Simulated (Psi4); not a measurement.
# HF/STO-3G run of C2H2O (ethenone)

What is the vertical ionisation energy of C2H2O (ethenone) at HF/STO-3G? 

The calculation is run with Psi4 1.11.

6 further runs of the same task are left out: 5 that didn't finish, 1 set aside as unsound or not needed.

## Step 1: The structure to begin with

C2H2O: 5 atoms, total charge 0, spin state singlet. As SMILES, `C=C=O`. The shape is that of a PBE0-D4/def2-TZVP optimisation.

Bond lengths: C1–C2 1.307 Å, C2–O3 1.156 Å, C1–H4 1.080 Å, C1–H5 1.080 Å. Angles: C1–C2–O3 180.0°, C2–C1–H4 119.5°, C2–C1–H5 119.5°, H4–C1–H5 121.1°.

## Step 2: Energy and forces at HF/STO-3G

c2h2o.xyz

```xyz
5
C2H2O
C     -0.361800     0.279000    -0.270700
C      0.535300    -0.429800     0.362500
O      1.329000    -1.057000     0.922700
H     -1.204100    -0.217300    -0.729100
H     -0.248500     1.351400    -0.326800
```

c2h2o.py

```python
import psi4

psi4.set_memory('1600 MB')
psi4.set_num_threads(1)
psi4.set_output_file('psi4.out', False)

with open('c2h2o.xyz') as f:
    atoms = ''.join(f.readlines()[2:])
molecule = psi4.geometry('0 1\n' + atoms + 'symmetry c1')

psi4.set_options({
    'basis': 'STO-3G',
    'reference': 'rhf',
    'puream': True,
    'e_convergence': 1e-09,
    'd_convergence': 1e-08,
    'scf_type': 'pk',
})

e, wfn = psi4.gradient('hf', return_wfn=True)
psi4.oeprop(wfn, 'QUADRUPOLE', 'WIBERG_LOWDIN_INDICES', 'MAYER_INDICES', title='HF')
print('gradient / Eh bohr^-1')
print(e.np.round(6))
print(f'energy = {wfn.energy():.10f} Eh')
```

On the command line:

```console
$ python c2h2o.py
```

psi4.out:

```text
Psi4 1.11 release

gradient() will perform analytic gradient computation.

   => Loading Basis Set <=

    Name: STO-3G
    Role: ORBITAL
    Keyword: BASIS

         ---------------------------------------------------------
                                   SCF
                              RHF Reference
                        1 Threads,   1525 MiB Core
         ---------------------------------------------------------

  ==> Geometry <==

    Molecular point group: c1
    Full point group: C1

    Geometry (in Angstrom), charge = 0, multiplicity = 1:

       Center              X                  Y                   Z               Mass
    ------------   -----------------  -----------------  -----------------  -----------------
         C           -0.882508899110     0.697305502818    -0.622895819771    12.000000000000
         C            0.014591100890    -0.011494497182     0.010304180229    12.000000000000
         O            0.808291100890    -0.638694497182     0.570504180229    15.994914619570
         H           -1.724808899110     0.201005502818    -1.081295819771     1.007825032230
         H           -0.769208899110     1.769705502818    -0.678995819771     1.007825032230

  Running in c1 symmetry.

  Rotational constants: A =      9.46126  B =      0.34632  C =      0.33410 [cm^-1]
  Rotational constants: A = 283641.57889  B =  10382.56017  C =  10015.93192 [MHz]
  Nuclear repulsion =   58.789494011643441

  Charge       = 0
  Multiplicity = 1
  Electrons    = 22
  Nalpha       = 11
  Nbeta        = 11

  ==> Algorithm <==

  SCF Algorithm Type is PK.
  DIIS enabled.
  MOM disabled.
  Fractional occupation disabled.
  Guess Type is SAD.
  Energy threshold   = 1.00e-09
  Density threshold  = 1.00e-08
  Integral threshold = 1.00e-12

  ==> Primary Basis <==

  Basis Set: STO-3G
    Blend: STO-3G
    Number of shells: 11
    Number of basis functions: 17
    Number of Cartesian functions: 17
    Spherical Harmonics?: true
    Max angular momentum: 1

  ==> Integral Setup <==

  Using in-core PK algorithm.
   Calculation information:
      Number of atoms:                   5
      Number of AO shells:              11
      Number of primitives:             33
      Number of atomic orbitals:        17
      Number of basis functions:        17

      Integral cutoff                 1.00e-12
      Number of threads:                 1

  Performing in-core PK
  Using 23562 doubles for integral storage.
  We computed 2145 shell quartets total.
  Whereas there are 2211 unique shell quartets.

  ==> DiskJK: Disk-Based J/K Matrices <==

    J tasked:                  Yes
    K tasked:                  Yes
    wK tasked:                  No
    Memory [MiB]:             1144
    Schwarz Cutoff:          1E-12

  Minimum eigenvalue in the overlap matrix is 1.6836808402E-01.
  Reciprocal condition number of the overlap matrix is 7.7502777409E-02.
    Using symmetric orthogonalization.

  ==> Pre-Iterations <==

  SCF Guess: Superposition of Atomic Densities via on-the-fly atomic UHF (no occupation information).

   -------------------------
    Irrep   Nso     Nmo
   -------------------------
     A         17      17
   -------------------------
    Total      17      17
   -------------------------

  ==> Iterations <==

                        Total Energy        Delta E     RMS |[F,P]|

   @RHF iter SAD:  -147.99158082410167   -1.47992e+02   0.00000e+00
   @RHF iter   1:  -149.65069116088495   -1.65911e+00   2.03437e-02 DIIS/ADIIS
   @RHF iter   2:  -149.69510128744588   -4.44101e-02   1.38098e-02 DIIS/ADIIS
   @RHF iter   3:  -149.72279474867369   -2.76935e-02   2.18976e-03 DIIS/ADIIS
   @RHF iter   4:  -149.72394204731580   -1.14730e-03   7.45396e-04 DIIS/ADIIS
   @RHF iter   5:  -149.72425697768512   -3.14930e-04   2.65022e-04 DIIS/ADIIS
   @RHF iter   6:  -149.72430693322346   -4.99555e-05   6.98714e-05 DIIS
   @RHF iter   7:  -149.72430956638536   -2.63316e-06   1.27844e-05 DIIS
   @RHF iter   8:  -149.72430960813932   -4.17540e-08   1.57451e-06 DIIS
   @RHF iter   9:  -149.72430960894698   -8.07660e-10   1.64746e-07 DIIS
   @RHF iter  10:  -149.72430960895636   -9.37916e-12   2.24671e-08 DIIS
   @RHF iter  11:  -149.72430960895647   -1.13687e-13   7.90842e-09 DIIS
  Energy and wave function converged.

  ==> Post-Iterations <==

    Orbital Energies [Eh]
    ---------------------

    Doubly Occupied:

       1A    -20.382870     2A    -11.170954     3A    -10.996428
       4A     -1.416698     5A     -0.975505     6A     -0.668730
       7A     -0.596444     8A     -0.584278     9A     -0.580965
      10A     -0.473242    11A     -0.272647

    Virtual:

      12A      0.268204    13A      0.359343    14A      0.629767
      15A      0.725325    16A      0.840665    17A      1.323313

    Final Occupation by Irrep:
              A
    DOCC [    11 ]
    NA   [    11 ]
    NB   [    11 ]

  @RHF Final Energy:  -149.72430960895647

   => Energetics <=

    Nuclear Repulsion Energy =             58.7894940116434412
    One-Electron Energy =                -320.7900835328941866
    Two-Electron Energy =                 112.2762799122942567
    Total Energy =                       -149.7243096089564744

Computation Completed

Properties will be evaluated at   0.000000,   0.000000,   0.000000 [a0]

Properties computed using the SCF density matrix

 Multipole Moments:

 ------------------------------------------------------------------------------------
     Multipole            Electronic (a.u.)      Nuclear  (a.u.)        Total (a.u.)
 ------------------------------------------------------------------------------------

 L = 1.  Multiply by 2.5417464519 to convert [e a0] to [Debye]
 Dipole X            :          2.1501897           -2.3341817           -0.1839920
 Dipole Y            :         -1.6990005            1.8444125            0.1454120
 Dipole Z            :          1.5176412           -1.6474784           -0.1298372
 Magnitude           :                                                    0.2680586

 ------------------------------------------------------------------------------------

	total time  =          1 seconds =       0.02 minutes

         ------------------------------------------------------------
                                   SCF GRAD
         ------------------------------------------------------------

  ==> Geometry <==

    Molecular point group: c1
    Full point group: C1

    Geometry (in Angstrom), charge = 0, multiplicity = 1:

       Center              X                  Y                   Z               Mass
    ------------   -----------------  -----------------  -----------------  -----------------
         C           -0.882508899110     0.697305502818    -0.622895819771    12.000000000000
         C            0.014591100890    -0.011494497182     0.010304180229    12.000000000000
         O            0.808291100890    -0.638694497182     0.570504180229    15.994914619570
         H           -1.724808899110     0.201005502818    -1.081295819771     1.007825032230
         H           -0.769208899110     1.769705502818    -0.678995819771     1.007825032230

  Nuclear repulsion =   58.789494011643441

  ==> Basis Set <==

  Basis Set: STO-3G
    Blend: STO-3G
    Number of shells: 11
    Number of basis functions: 17
    Number of Cartesian functions: 17
    Spherical Harmonics?: true
    Max angular momentum: 1

  ==> DirectJKGrad: Integral-Direct SCF Gradients <==

    Gradient:                    1
    J tasked:                  Yes
    K tasked:                  Yes
    wK tasked:                  No
    Integrals threads:           1
    Schwarz Cutoff:          1E-12

  -Total Gradient:
     Atom            X                  Y                   Z
    ------   -----------------  -----------------  -----------------
       1       -0.004922931147     0.003821395911    -0.003470262671
       2        0.052106439121    -0.041152395456     0.036777069859
       3       -0.046155321544     0.036465398106    -0.032576804717
       4       -0.003379339287    -0.004283229515    -0.001569785791
       5        0.002351152858     0.005148830953     0.000839783320

	total time  =          0 seconds =       0.00 minutes

Properties will be evaluated at   0.000000,   0.000000,   0.000000 [a0]

Properties computed using the HF density matrix

 Multipole Moments:

 ------------------------------------------------------------------------------------
     Multipole            Electronic (a.u.)      Nuclear  (a.u.)        Total (a.u.)
 ------------------------------------------------------------------------------------

 L = 1.  Multiply by 2.5417464519 to convert [e a0] to [Debye]
 Dipole X            :          2.1501897           -2.3341817           -0.1839920
 Dipole Y            :         -1.6990005            1.8444125            0.1454120
 Dipole Z            :          1.5176412           -1.6474784           -0.1298372
 Magnitude           :                                                    0.2680586

 L = 2.  Multiply by 1.3450342976 to convert [e a0^2] to [Debye ang]
 Quadrupole XX       :        -60.3136210           48.0934343          -12.2201867
 Quadrupole XY       :         35.0850560          -34.0367263            1.0483297
 Quadrupole XZ       :        -33.6515780           33.4807133           -0.1708647
 Quadrupole YY       :        -44.7544127           33.4034140          -11.3509987
 Quadrupole YZ       :         25.3363368          -24.7860283            0.5503085
 Quadrupole ZZ       :        -35.7468514           23.4357143          -12.3111371
 Traceless XX        :        -13.3753260           13.1159134           -0.2594125
 Traceless YY        :          2.1838823           -1.5741069            0.6097755
 Traceless ZZ        :         11.1914436          -11.5418066           -0.3503629

 ------------------------------------------------------------------------------------

  Mayer Bond Indices:

  Irrep: 1 Size: 5 x 5

                 1                   2                   3                   4                   5

    1     0.00000000000000     1.72422660244494     0.20114387752542     0.95970207348897     0.95969855893699
    2     1.72422660244494     0.00000000000000     2.12665210477846     0.01051759012439     0.01052006551250
    3     0.20114387752542     2.12665210477846     0.00000000000000     0.02154413695422     0.02154719715375
    4     0.95970207348897     0.01051759012439     0.02154413695422     0.00000000000000     0.00127686577164
    5     0.95969855893699     0.01052006551250     0.02154719715375     0.00127686577164     0.00000000000000

  Atomic Valences:

 #  #
 Irrep: 1
      1:    3.844771112396312
      2:    3.871916362860292
      3:    2.370887316411861
      4:    0.993040666339223
      5:    0.993042687374884

  Wiberg Bond Indices using Orthogonal Lowdin Orbitals:

  Irrep: 1 Size: 5 x 5

                 1                   2                   3                   4                   5

    1     0.00000000000000     1.74779150300598     0.20639624471695     0.96495664263979     0.96495213593390
    2     1.74779150300598     0.00000000000000     2.15813831972844     0.00878441789089     0.00878648946814
    3     0.20639624471695     2.15813831972844     0.00000000000000     0.02306341089494     0.02306658238175
    4     0.96495664263979     0.00878441789089     0.02306341089494     0.00000000000000     0.00022377982878
    5     0.96495213593390     0.00878648946814     0.02306658238175     0.00022377982878     0.00000000000000

  Atomic Valences:

 #  #
 Irrep: 1
      1:    3.884096526296616
      2:    3.923500730093447
      3:    2.410664557722082
      4:    0.997028251254389
      5:    0.997028987612572
```

Standard output:

```text
gradient / Eh bohr^-1
[[-0.004923  0.003821 -0.00347 ]
 [ 0.052106 -0.041152  0.036777]
 [-0.046155  0.036465 -0.032577]
 [-0.003379 -0.004283 -0.00157 ]
 [ 0.002351  0.005149  0.00084 ]]
energy = -149.7243096090 Eh
```

Wall time 3.6 s (1 thread of Intel Xeon Platinum 8259CL at 2.50GHz (Skylake/Cascade Lake), shared host); peak memory 0.18 GiB.

(Continued in part 2 of 2.)
